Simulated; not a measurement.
# Molecular dynamics of C2H7B

Input:

```yaml
crystal:
  periodic: [false, false, false]
  atoms:
    - { symbol: B, position_ang: [-0.474054, -0.1937, 0.734894] }
    - { symbol: H, position_ang: [0.756845, -0.017029, 1.137551] }
    - { symbol: C, position_ang: [1.582258, 0.118401, 0.026481] }
    - { symbol: H, position_ang: [1.68226, -0.81818, -0.551636] }
    - { symbol: H, position_ang: [1.383447, 0.994003, -0.617428] }
    - { symbol: H, position_ang: [2.468024, 0.287947, 0.669318] }
    - { symbol: C, position_ang: [-1.135564, -0.154697, -0.67203] }
    - { symbol: H, position_ang: [-2.16347, -0.567767, -0.646607] }
    - { symbol: H, position_ang: [-1.247037, 0.939809, -0.877943] }
    - { symbol: H, position_ang: [-0.576305, -0.588888, -1.528403] }
basis:
  gaussian: { orbitals: def2-SVP }
hamiltonian:
  xc: pbe
  dispersion: d4
md:
  timestep: 0.5
  n_steps: 200
  ensemble: nve
  temperature: 100.0
  initial_velocities: maxwell_boltzmann
  seed: 6713
```

Command:

```bash
$ dft run input.yaml --threads 1 --pin off --max-ram 2048MiB --backend cpu --events-out ev --progress --plain --runs-dir out
```

It starts at the highest image of a converged band. Of that band: Neighbouring images differ by up to 2.6 eV, so the band resolves the path poorly. A vibrational analysis at the climbing image gives one clearly imaginary mode, 1010i cm⁻¹: a first-order saddle point.

Output, in part (step lines, the closing report, with atoms numbered from 0):

```
md step     0: t =     0.00 fs  T =   100.0 K  F+E_penalty+E_count = -2853.94411705 eV  E_kin = 0.103408 eV  conserved = -2853.84070905 eV  (28 SCF iters)
md step     1: t =     0.50 fs  T =    98.6 K  F+E_penalty+E_count = -2853.94262748 eV  E_kin = 0.101944 eV  conserved = -2853.84068360 eV  (29 SCF iters)
md step     2: t =     1.00 fs  T =    94.6 K  F+E_penalty+E_count = -2853.93845620 eV  E_kin = 0.097846 eV  conserved = -2853.84061007 eV  (30 SCF iters)
md step     3: t =     1.50 fs  T =    89.2 K  F+E_penalty+E_count = -2853.93276417 eV  E_kin = 0.092255 eV  conserved = -2853.84050949 eV  (29 SCF iters)
md step     4: t =     2.00 fs  T =    83.9 K  F+E_penalty+E_count = -2853.92712773 eV  E_kin = 0.086714 eV  conserved = -2853.84041390 eV  (29 SCF iters)
md step     5: t =     2.50 fs  T =    80.0 K  F+E_penalty+E_count = -2853.92304094 eV  E_kin = 0.082686 eV  conserved = -2853.84035451 eV  (29 SCF iters)
md step     6: t =     3.00 fs  T =    78.4 K  F+E_penalty+E_count = -2853.92143373 eV  E_kin = 0.081085 eV  conserved = -2853.84034876 eV  (29 SCF iters)
md step     7: t =     3.50 fs  T =    79.3 K  F+E_penalty+E_count = -2853.92240265 eV  E_kin = 0.082010 eV  conserved = -2853.84039299 eV  (29 SCF iters)
[... lines left out ...]
Total energy: -2854.29482346 eV, -104.8934000516 hartree
Atom 0 at    -2.089430    -0.468034     0.876728 Å, force     0.111807    -0.040168     0.186017 eV/Å
Atom 1 at     2.617299     0.479132     0.895838 Å, force     0.563457     0.001305    -1.103276 eV/Å
Atom 2 at     2.977836     0.311165    -0.183806 Å, force    -0.877724     0.308578     1.472345 eV/Å
Atom 3 at     2.922097    -0.772163    -0.344611 Å, force     0.189005    -0.290564    -0.259342 eV/Å
Atom 4 at     2.265430     0.827020    -0.847449 Å, force    -0.075983     0.039314    -0.174745 eV/Å
Atom 5 at     3.987786     0.718208    -0.338280 Å, force     0.172485    -0.064360     0.062974 eV/Å
Atom 6 at    -1.511046    -0.169095    -0.511702 Å, force     0.259710     0.565394    -0.446260 eV/Å
Atom 7 at    -2.293133    -0.566191    -1.193717 Å, force    -0.172806    -0.128425    -0.196906 eV/Å
Atom 8 at    -1.501511     0.949048    -0.678712 Å, force     0.016733    -0.413971     0.171402 eV/Å
Atom 9 at    -0.525705    -0.588496    -0.833980 Å, force    -0.186684     0.022897     0.287791 eV/Å
Dipole moment:     0.252259     0.124336    -0.578420 e Å
```

The steps, from the saved trajectory:

```tsv
time (fs)	T (K)	potential energy less start (eV)	conserved less start (meV/atom)
0	100	0.000	0.00
3	78	0.023	0.04
6	93	0.008	0.02
9	131	-0.032	0.03
12	195	-0.098	0.00
15	238	-0.143	0.02
18	311	-0.218	0.00
21	340	-0.248	0.02
24	393	-0.303	0.02
27	430	-0.341	-0.01
30	436	-0.347	0.01
33	453	-0.365	0.01
36	478	-0.391	0.01
39	495	-0.408	0.01
42	519	-0.434	-0.03
45	498	-0.411	0.03
48	531	-0.446	-0.03
51	485	-0.398	0.06
54	520	-0.435	-0.03
57	476	-0.389	0.04
60	504	-0.418	-0.04
63	467	-0.379	0.02
66	478	-0.390	0.01
69	490	-0.404	0.00
72	479	-0.392	0.03
75	498	-0.412	-0.03
78	473	-0.386	0.03
81	514	-0.429	-0.04
84	478	-0.390	0.04
87	477	-0.390	0.00
90	459	-0.371	0.02
93	466	-0.378	0.00
96	469	-0.382	-0.02
99	440	-0.352	0.03
```

The run went to its last step. The conserved energy stayed within 0.059 meV per atom of its start (net change 0.022 meV per atom), so the integration is sound. The kinetic energy rose, since the run started high on the potential surface and went downhill. It ends in pieces (CH3B + CH4), so much of that is their flight and rotation, not heat. A run of 0.1 ps of so small a system gives no equilibrium averages. The orbitals stay closed-shell, which can raise the energy where a bond breaks towards radicals; this wasn't checked here.

Between its relaxed ends the band would form H2–C3 and break B1–H2, B1–C3. These pairs go: H2–C3 1.39 → 1.15 Å, B1–H2 1.31 → 4.80 Å, B1–C3 2.20 → 5.24 Å. In the last frame they stand as after the step (other bonds may differ from the relaxed reactants and products). It ends as CH3B + CH4. Pairs count as bonded within 1.25 times the sum of covalent radii (0.12 Å more for H–H).

Last frame:

```xyz
10
Properties=species:S:1:pos:R:3
B -2.089 -0.468 0.877
H 2.617 0.479 0.896
C 2.978 0.311 -0.184
H 2.922 -0.772 -0.345
H 2.265 0.827 -0.847
H 3.988 0.718 -0.338
C -1.511 -0.169 -0.512
H -2.293 -0.566 -1.194
H -1.502 0.949 -0.679
H -0.526 -0.589 -0.834
```

Time of the run: 5.7 min on 1 thread of Arm Neoverse V1 (shared host), peak memory 0.15 GiB.
